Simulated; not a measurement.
in.yaml

```yaml
crystal:
  periodic: [false, false, false]
  atoms:
    - {symbol: F, position_ang: [0.000000, 0.035750, 1.398258]}
    - {symbol: As, position_ang: [0.000000, -0.029211, -0.347620]}
    - {symbol: H, position_ang: [0.000000, 1.497425, -0.516293]}
basis:
  gaussian: {orbitals: cc-pVDZ}
magnetization: {spin_polarized: true, initial_magnetization: 3}
correlation: {method: ccsdt_q, electrons: outside_noble_gas}
```

```sh
$ dft run in.yaml --threads 1 --pin off --events-out ev --progress --plain --max-ram 2393MiB
```

**Question.** Roughly how long does this take on 1 thread of Arm Neoverse V2, shared host, and how much host memory?

**Answer.** 17 s wall and 0.28 GiB.

```
862 factors; integrals over basis functions are off by at most 2.1e-7 eV
mean field evaluation 1: about -63509.9126 eV, gradient 1.5e1 eV
mean field evaluation 2: about -63509.9745 eV, gradient 1.5e1 eV
mean field evaluation 4: about -63511.2980 eV, gradient 2.9e0 eV
mean field evaluation 8: about -63511.5307 eV, gradient 3.4e-1 eV
mean field evaluation 16: about -63511.5380 eV, gradient 3.6e-6 eV
mean field evaluation 32: about -63509.1022 eV, gradient 6.2e-3 eV
mean field evaluation 64: about -63509.1022 eV, gradient 7.5e-3 eV
mean field evaluation 96: about -63509.1022 eV, gradient 5.3e-4 eV
mean field evaluation 128: about -63509.6931 eV, gradient 1.3e0 eV
mean field evaluation 160: about -63508.8369 eV, gradient 2.3e-2 eV
...
mean field -63511.53802486 eV, -2334.0059727469 hartree, gradient 3.6e-6 eV, S^2 3.761173; 6 other end points of the search recorded, 0 dependent functions left out
determinant -63511.53802486 eV, -2334.0059727469 hartree, with singles and doubles -63519.27914602 eV, -2334.2904537024 hartree
determinant -63509.73413096 eV, -2333.9396808687 hartree, with singles and doubles -63517.47037581 eV, -2334.2239826234 hartree
determinant -63509.10220793 eV, -2333.9164581256 hartree, with singles and doubles -63515.99097986 eV, -2334.1696158248 hartree
determinant -63508.83687328 eV, -2333.9067072573 hartree, with singles and doubles -63516.07406926 eV, -2334.1726693041 hartree
15 core orbitals not correlated: weight in the atoms' cores, before any rotation towards them, 0.998 or more for the frozen orbitals, at most 0.002 for the correlated occupied ones
reference -63511.53802486 eV, -2334.0059727469 hartree; 8, 5 occupied and 23, 26 virtual orbitals, 862 factors
second order -7.28535651 eV of doubles, -0.00000000 eV of singles
...
cycle  14  -7.95180088 eV  change    2.0e-5 eV  update   5.7e-5
cycle  15  -7.95179772 eV  change    3.2e-6 eV  update   3.5e-5
cycle  16  -7.95182701 eV  change   -2.9e-5 eV  update   2.3e-5
cycle  17  -7.95183504 eV  change   -8.0e-6 eV  update   1.4e-5
cycle  18  -7.95183405 eV  change    9.9e-7 eV  update   1.0e-5
cycle  19  -7.95183856 eV  change   -4.5e-6 eV  update   7.6e-6
cycle  20  -7.95184163 eV  change   -3.1e-6 eV  update   5.3e-6
cycle  21  -7.95184130 eV  change    3.3e-7 eV  update   3.6e-6
cycle  22  -7.95184098 eV  change    3.2e-7 eV  update   2.1e-6
cycle  23  -7.95184258 eV  change   -1.6e-6 eV  update   1.4e-6
perturbative correction -0.02175759 eV, -0.0007995768 hartree
Total energy: -63519.51162503 eV, -2334.2989971484 hartree
```
